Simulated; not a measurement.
What does this script print? It uses the program's Python interface.

The script, `run_composite.py`:
```python
"""A composite energy for H5N2Si: DFT geometry, MP2 basis limit, coupled-cluster correction."""

import itertools

import dft as az
from ase.data import atomic_numbers, covalent_radii
import numpy as np

BASIS_SET = "def2-SVP"
FUNCTIONAL = "b3lyp"


def main() -> None:
    geometry_ang = [
        ("N", (-1.2065, 0.0959, 0.4554)),
        ("Si", (0.2721, 0.4857, -0.3066)),
        ("N", (0.8123, -1.0661, 0.0423)),
        ("H", (-1.7605, 0.9927, 0.3539)),
        ("H", (0.1436, 0.6515, -1.7822)),
        ("H", (1.035, 1.5168, 0.4503)),
        ("H", (0.6692, -1.1133, 1.0576)),
        ("H", (0.127, -1.6204, -0.3264)),
    ]
    system = az.Crystal.molecule()
    for symbol, xyz in geometry_ang:
        system = system.atom(symbol, xyz)

    model = (
        system.calculation()
        .basis(gaussian=BASIS_SET)
        .functional(FUNCTIONAL)
        .spin("collinear", total=1)
    )
    symbols = [site.symbol for site in system.cartesian_sites]
    start = np.array([site.position_ang for site in system.cartesian_sites], dtype=float)
    report = model.relax(force_tolerance=0.01, max_steps=100).run(threads=1).report
    end = np.array(report["positions_ang"])
    # pairs closer than 1.2 times the sum of covalent radii, before or after
    radius = [covalent_radii[atomic_numbers[s]] for s in symbols]
    span = lambda where, i, j: np.linalg.norm(where[i] - where[j])
    bonded = [(i, j) for i, j in itertools.combinations(range(len(symbols)), 2) if min(span(start, i, j), span(end, i, j)) < 1.2 * (radius[i] + radius[j])]
    print("pair        before    after (A)")
    for i, j in bonded:
        print(f"{symbols[i]}{i}-{symbols[j]}{j}".ljust(10), f"{span(start, i, j):8.4f} {span(end, i, j):8.4f}")
    for first, second in list(itertools.combinations(bonded, 2)):
        shared = set(first) & set(second)
        if shared and symbols[(j := shared.pop())] != "H":
            i, k = sorted((set(first) | set(second)) - {j})
            u, v = end[i] - end[j], end[k] - end[j]
            angle = np.degrees(np.arccos(np.clip(u @ v / np.linalg.norm(u) / np.linalg.norm(v), -1, 1)))
            print(f"final angle {symbols[i]}{i}-{symbols[j]}{j}-{symbols[k]}{k}: {angle:.2f} deg")

    minimum = az.Crystal.molecule()
    for symbol, place in zip(symbols, end):
        minimum = minimum.atom(symbol, place.tolist())
    at_minimum = minimum.calculation().spin("collinear", total=1)
    # MP2 extrapolated to the basis limit, plus the small-basis difference CCSD(T) - MP2
    level = lambda method, basis: at_minimum.basis(gaussian=basis).correlation(method).run(threads=1).report
    small, large, cluster = level("mp2", "cc-pVDZ"), level("mp2", "cc-pVTZ"), level("ccsd_t", "cc-pVDZ")
    corr = lambda each: (each["free_energy_ev"] - each["reference_energy_ev"]) / 27.211386246
    mp2_limit = (27 * corr(large) - 8 * corr(small)) / 19
    pieces = {"HF / cc-pVTZ": large["reference_energy_ev"] / 27.211386246, "MP2 correlation, DZ-TZ limit": mp2_limit, "CCSD(T) - MP2 / cc-pVDZ": corr(cluster) - corr(small)}
    for name, value in pieces.items():
        print(f"{name:32s} {value:14.6f} Ha")
    print(f"{'sum':32s} {sum(pieces.values()):14.6f} Ha")
    print("T1 diagnostic", round(cluster["correlation"]["coupled_cluster"]["t1_diagnostic"], 4))


if __name__ == "__main__":
    main()
```

```console
$ python run_composite.py
pair        before    after (A)
N0-Si1       1.7085   1.7693
N0-H3        1.0590   1.0320
Si1-N2       1.6798   1.7245
Si1-H4       1.4904   1.4967
Si1-H5       1.4893   1.4967
N2-H6        1.0264   1.0163
N2-H7        0.9554   1.0163
final angle Si1-N0-H3: 112.00 deg
final angle N0-Si1-N2: 115.14 deg
final angle N0-Si1-H4: 107.85 deg
final angle N0-Si1-H5: 107.75 deg
final angle N2-Si1-H4: 107.51 deg
final angle N2-Si1-H5: 107.61 deg
final angle Si1-N2-H6: 119.65 deg
final angle Si1-N2-H7: 119.55 deg
final angle H4-Si1-H5: 111.01 deg
final angle H6-N2-H7: 110.32 deg
HF / cc-pVTZ                        -400.803852 Ha
MP2 correlation, DZ-TZ limit          -0.557709 Ha
CCSD(T) - MP2 / cc-pVDZ               -0.054172 Ha
sum                                 -401.415733 Ha
T1 diagnostic 0.013
```

Total energies depend on the basis set; only differences at equal settings carry meaning. The sum leaves out core correlation, relativity, the Hartree-Fock basis error and zero-point energy; a DZ-TZ extrapolation is rough. The run takes the species as open-shell (spin multiplicity 2), which needn't be its ground state. b3lyp holds the VWN-RPA fit, as in Gaussian; the form of ORCA and Turbomole is b3lyp5. Inner cores stay frozen, so this is valence correlation. For Al to Cl the sets with a tight d function, cc-pV(X+d)Z, are usual. An extrapolation from small basis sets is rough. It ran for 52 s on 1 thread of Arm Neoverse V1 (shared host), peak memory 0.4 GiB.
